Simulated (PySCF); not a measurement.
Method: B3LYP-D3(BJ)/def2-TZVP (PySCF). All species are isolated molecules in the gas phase. B3LYP has the VWN-RPA correlation part, as in Gaussian. 

Reference species (SMILES): `C=C1CC1` (neutral, multiplicity 1).

The dipole moment comes out as 0.45 D.

Changed species: `C1=CCC1`.

Task: Predict the effect on the dipole moment.

Result: the dipole moment falls by 0.30 D, to 0.15 D.
